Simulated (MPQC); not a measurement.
**H2NO (SMILES N[O]) at 6 levels**

Aim: a comparison of 6 runs (UHF/STO-3G, UHF/3-21G, UHF/def2-SVP, UB3LYP/STO-3G, UB3LYP/6-31G*, UPBE0/def2-SVP) of H2NO. 

The calculation is run with MPQC 2.3.1.

## Step 1: The structure to begin with

H2NO: 4 atoms, total charge 0, spin state doublet. SMILES: `N[O]`. The shape is that of a GFN2-xTB optimisation.

Bond lengths: N1–O2 1.277 Å, N1–H3 1.017 Å, N1–H4 1.017 Å. Angles: O2–N1–H3 118.4°, O2–N1–H4 118.4°, H3–N1–H4 119.4°.

## Step 2: Energy and gradient at UHF/STO-3G (run 1)

File job.in:

```
% H2NO
molecule<Molecule>: (
    symmetry = c1
    unit = angstrom
    { atoms geometry } = {
        N  [ -0.015110     0.041110    -0.107550 ]
        O  [ 0.804330     0.357230     0.819800 ]
        H  [ -0.968410     0.390510    -0.050090 ]
        H  [ 0.179190    -0.788850    -0.662160 ]
    }
)
basis<GaussianBasisSet>: (
    name = "STO-3G"
    molecule = $:molecule
    basisdir = "."
    puream = yes
)
mpqc: (
    checkpoint = no
    savestate = no
    restart = no
    do_energy = yes
    do_gradient = yes
    optimize = no
    mole<UHF>: (
        molecule = $:molecule
        basis = $:basis
        total_charge = 0
        multiplicity = 2
        memory = 1000000000
        print_evals = yes
        print_npa = yes
        maxiter = 120
        value_accuracy = 1e-08
        guess_wavefunction<UHF>: (
            molecule = $:molecule
            total_charge = 0
            multiplicity = 2
            memory = 1000000000
            value_accuracy = 1e-3
            basis<GaussianBasisSet>: (
                name = "3-21G"
                molecule = $:molecule
            )
        )
    )
)
```

The basis set STO-3G is read from a file made from the Basis Set Exchange's data (not shown).

Launch:

```
$ mpqc -o job.out job.in
```

The program printed:

```text
MPQC: Massively Parallel Quantum Chemistry
                                   Version 2.3.1

  Using IntegralV3 by default for molecular integrals evaluation

      USCF::init: total charge = 0

      alpha = [ 9 ]
      beta  = [ 8 ]

  USCF::init: total charge = 0

  alpha = [ 9 ]
  beta  = [ 8 ]

  Molecular formula H2NO

[... 33 lines left out ...]
      iter     5 energy = -129.6587529395 delta = 3.51210e-03
[... 27 lines left out ...]
  iter     3 energy = -128.6738710138 delta = 5.09417e-03
[... 7 lines left out ...]
  iter    11 energy = -128.6744238399 delta = 6.16451e-06
[... 7 lines left out ...]
  iter    19 energy = -128.6744238427 delta = 2.98647e-07
[... 20 lines left out ...]
  Gradient of the MolecularEnergy:
[... 51 lines left out ...]
  UnrestrictedSCF Parameters:
    charge = 0.0000000000
    nalpha = 9
    nbeta = 8
    alpha = [ 9 ]
    beta  = [ 8 ]

                               CPU Wall
mpqc:                         0.06 0.06
  NAO:                        0.00 0.00
  calc:                       0.05 0.05
    compute gradient:         0.01 0.01
      nuc rep:                0.00 0.00
      one electron gradient:  0.00 0.00
      overlap gradient:       0.00 0.00
      two electron gradient:  0.01 0.01
    vector:                   0.04 0.04
      density:                0.00 0.00
      evals:                  0.00 0.00
[... 7 lines of this table left out ...]
  input:                      0.01 0.01
```

It took 0.12 s on 1 thread of Arm Neoverse V1, shared host.

## Step 3: Energy and forces at UHF/3-21G (run 2)

File input.in:

```
% emacs should use -*- KeyVal -*- mode
molecule<Molecule>: (
  symmetry = c1
  unit = angstrom
  { atoms geometry } = {
    N  [ -0.015110 0.041110 -0.107550 ]
    O  [ 0.804330 0.357230 0.819800 ]
    H  [ -0.968410 0.390510 -0.050090 ]
    H  [ 0.179190 -0.788850 -0.662160 ]
  }
)
basis<GaussianBasisSet>: (
  name = "3-21G"
  molecule = $:molecule
  basisdir = "."
  puream = yes
)
mpqc: (
  checkpoint = no
  savestate = no
  restart = no
  do_energy = yes
  do_gradient = yes
  optimize = no
  mole<UHF>: (
    molecule = $:molecule
    basis = $:basis
    total_charge = 0
    multiplicity = 2
    memory = 1000000000
    print_evals = yes
    print_npa = yes
    maxiter = 120
    value_accuracy = 1e-08
    guess_wavefunction<UHF>: (
      molecule = $:molecule
      total_charge = 0
      multiplicity = 2
      memory = 1000000000
      value_accuracy = 1e-3
      basis<GaussianBasisSet>: (
        name = "STO-3G"
        molecule = $:molecule
      )
    )
  )
)
```

The basis set 3-21G is read from a file made from the Basis Set Exchange's data (not shown).

Launch:

```
$ mpqc -o input.out input.in
```

The program printed:

```text
MPQC: Massively Parallel Quantum Chemistry
                                   Version 2.3.1

  Using IntegralV3 by default for molecular integrals evaluation

      USCF::init: total charge = 0

      alpha = [ 9 ]
      beta  = [ 8 ]

  USCF::init: total charge = 0

  alpha = [ 9 ]
  beta  = [ 8 ]

  Molecular formula H2NO

[... 5 lines left out ...]
    do_energy     = yes
[... 27 lines left out ...]
      iter     5 energy = -128.6712571745 delta = 5.26947e-03
[... 26 lines left out ...]
  iter     3 energy = -129.6592983652 delta = 6.20710e-03
[... 6 lines left out ...]
  iter    10 energy = -129.6617989483 delta = 1.71633e-04
[... 6 lines left out ...]
  iter    17 energy = -129.6618236225 delta = 1.14817e-06
[... 19 lines left out ...]
  Gradient of the MolecularEnergy:
[... 51 lines left out ...]
  UnrestrictedSCF Parameters:
    charge = 0.0000000000
    nalpha = 9
    nbeta = 8
    alpha = [ 9 ]
    beta  = [ 8 ]

                               CPU Wall
mpqc:                         0.12 0.12
  NAO:                        0.00 0.00
  calc:                       0.11 0.11
    compute gradient:         0.02 0.02
      nuc rep:                0.00 0.00
      one electron gradient:  0.00 0.00
      overlap gradient:       0.00 0.00
      two electron gradient:  0.02 0.02
    vector:                   0.09 0.09
      density:                0.00 0.00
      evals:                  0.00 0.00
[... 7 lines of this table left out ...]
  input:                      0.01 0.01
```

It took 0.18 s on 1 thread of Arm Neoverse V1, shared host.

## Step 4: Energy and gradient at UHF/def2-SVP (run 3)

File job.in:

```
molecule<Molecule>: (
   symmetry = c1
   unit = bohr
   { atoms geometry } = {
      N  [ -0.02855376     0.07768664    -0.20324004 ]
      O  [ 1.51996341     0.67506686     1.54919748 ]
      H  [ -1.83002968     0.73795695    -0.09465638 ]
      H  [ 0.33862002    -1.49071045    -1.25130105 ]
   }
)
basis<GaussianBasisSet>: (
   name = "def2-SVP"
   molecule = $:molecule
   basisdir = "."
   puream = yes
)
mpqc: (
   checkpoint = no
   savestate = no
   restart = no
   do_energy = yes
   do_gradient = yes
   optimize = no
   mole<UHF>: (
      molecule = $:molecule
      basis = $:basis
      total_charge = 0
      multiplicity = 2
      memory = 1000000000
      print_evals = yes
      print_npa = yes
      maxiter = 120
      value_accuracy = 1e-08
      guess_wavefunction<UHF>: (
         molecule = $:molecule
         total_charge = 0
         multiplicity = 2
         memory = 1000000000
         value_accuracy = 1e-3
         basis<GaussianBasisSet>: (
            name = "MINI (Huzinaga)"
            molecule = $:molecule
         )
      )
   )
)
```

The basis set def2-SVP is read from a file made from the Basis Set Exchange's data (not shown).

Launch:

```
$ mpqc -o job.out job.in
```

The program printed:

```text
MPQC: Massively Parallel Quantum Chemistry
                                   Version 2.3.1

  Using IntegralV3 by default for molecular integrals evaluation

      USCF::init: total charge = 0

      alpha = [ 9 ]
      beta  = [ 8 ]

  USCF::init: total charge = 0

  alpha = [ 9 ]
  beta  = [ 8 ]

  Molecular formula H2NO

[... 31 lines left out ...]
      iter     3 energy = -129.4433596796 delta = 5.05012e-02
[... 27 lines left out ...]
  iter     2 energy = -130.2710498198 delta = 2.07584e-02
[... 7 lines left out ...]
  iter    10 energy = -130.2915912481 delta = 1.09619e-04
[... 7 lines left out ...]
  iter    18 energy = -130.2916000988 delta = 2.20321e-07
[... 20 lines left out ...]
  Gradient of the MolecularEnergy:
[... 51 lines left out ...]
  UnrestrictedSCF Parameters:
    charge = 0.0000000000
    nalpha = 9
    nbeta = 8
    alpha = [ 9 ]
    beta  = [ 8 ]

                               CPU Wall
mpqc:                         0.75 0.75
  NAO:                        0.00 0.00
  calc:                       0.74 0.74
    compute gradient:         0.10 0.10
      nuc rep:                0.00 0.00
      one electron gradient:  0.00 0.00
      overlap gradient:       0.00 0.00
      two electron gradient:  0.10 0.10
    vector:                   0.64 0.64
      density:                0.00 0.00
      evals:                  0.01 0.01
[... 7 lines of this table left out ...]
  input:                      0.01 0.01
```

Wall time 0.8 s (1 thread of Arm Neoverse V1, shared host).

Runs 4 to 5 aren't shown in full; the table further down has their settings and results.

## Step 5: Energy and forces at UPBE0/def2-SVP (run 6)

File mol.in:

```
molecule<Molecule>: (
   symmetry = c1
   unit = bohr
   { atoms geometry } = {
      N  [ -0.02855376     0.07768664    -0.20324004 ]
      O  [ 1.51996341     0.67506686     1.54919748 ]
      H  [ -1.83002968     0.73795695    -0.09465638 ]
      H  [ 0.33862002    -1.49071045    -1.25130105 ]
   }
)
basis<GaussianBasisSet>: (
   name = "def2-SVP"
   molecule = $:molecule
   basisdir = "."
   puream = yes
)
mpqc: (
   checkpoint = no
   savestate = no
   restart = no
   do_energy = yes
   do_gradient = yes
   optimize = no
   mole<UKS>: (
      molecule = $:molecule
      basis = $:basis
      total_charge = 0
      multiplicity = 2
      memory = 1000000000
      print_evals = yes
      print_npa = yes
      maxiter = 120
      value_accuracy = 1e-08
      functional<SumDenFunctional>: (
         a0 = 0.25
         coefs = [ 0.75 1 ]
         funcs: [ <PBEXFunctional>: () <PBECFunctional>: () ]
      )
      integrator<RadialAngularIntegrator>: ( grid = xfine )
      guess_wavefunction<UHF>: (
         molecule = $:molecule
         total_charge = 0
         multiplicity = 2
         memory = 1000000000
         value_accuracy = 1e-3
         basis<GaussianBasisSet>: (
            name = "STO-3G"
            molecule = $:molecule
         )
      )
   )
)
```

The basis set def2-SVP is read from a file made from the Basis Set Exchange's data (not shown).

Launch:

```
$ mpqc mol.in > mol.out
```

The program printed:

```text
MPQC: Massively Parallel Quantum Chemistry
                                   Version 2.3.1

  Using IntegralV3 by default for molecular integrals evaluation

      USCF::init: total charge = 0

      alpha = [ 9 ]
      beta  = [ 8 ]

  USCF::init: total charge = 0

  alpha = [ 9 ]
  beta  = [ 8 ]

  Molecular formula H2NO

[... 35 lines left out ...]
      iter     7 energy = -128.6743039501 delta = 2.70329e-03
[... 31 lines left out ...]
  iter     5 energy = -130.8466154275 delta = 1.12828e-03
[... 11 lines left out ...]
  iter    11 energy = -130.8471193367 delta = 2.79004e-05
[... 10 lines left out ...]
  Integrated electron density error = 0.000000113775
  iter    17 energy = -130.8471187573 delta = 2.74625e-07
  Integrated electron density error = 0.000000113775
[... 1 line left out ...]
  Integrated electron density error = 0.000000113775
[... 1 line left out ...]
  Integrated electron density error = 0.000000113775
[... 1 line left out ...]
  Integrated electron density error = 0.000000113775
[... 9 lines left out ...]
  Integrated electron density error = 0.000000113462
[... 7 lines left out ...]
  Gradient of the MolecularEnergy:
[... 82 lines left out ...]
  input:                       0.01  0.01
```

Wall time 18 s (1 thread of Arm Neoverse V1, shared host).

## Step 6: Overview of the runs

```
run                                level   starting guess  integration grid  energy (Eh)   ⟨S²⟩  largest force (eV/Å)  wall time
  1                           UHF/STO-3G            3-21G                 –  -128.674424  0.752                 5.361     0.12 s
  2                            UHF/3-21G           STO-3G                 –  -129.661824  0.756                 4.181     0.18 s
  3                         UHF/def2-SVP  MINI (Huzinaga)                 –  -130.291600  0.762                 1.444      0.8 s
  4                        UB3LYP/STO-3G           STO-2G             xfine  -129.289576  0.751                 5.970      4.8 s
  5  UB3LYP/6-31G* (spherical functions)            3-21G             xfine  -131.079891  0.753                 0.316       14 s
  6                       UPBE0/def2-SVP           STO-3G             xfine  -130.847119  0.753                 1.403       18 s
```

## Step 7: Results

```
                       quantity          value
            run 6: total energy  -130.84712 Eh
                    run 6: ⟨S²⟩          0.753
run 6: largest force on an atom     1.403 eV/Å
```

**Reading.** Totals of different functionals can't be ranked against each other. All runs together took 37 s, the longest 18 s.
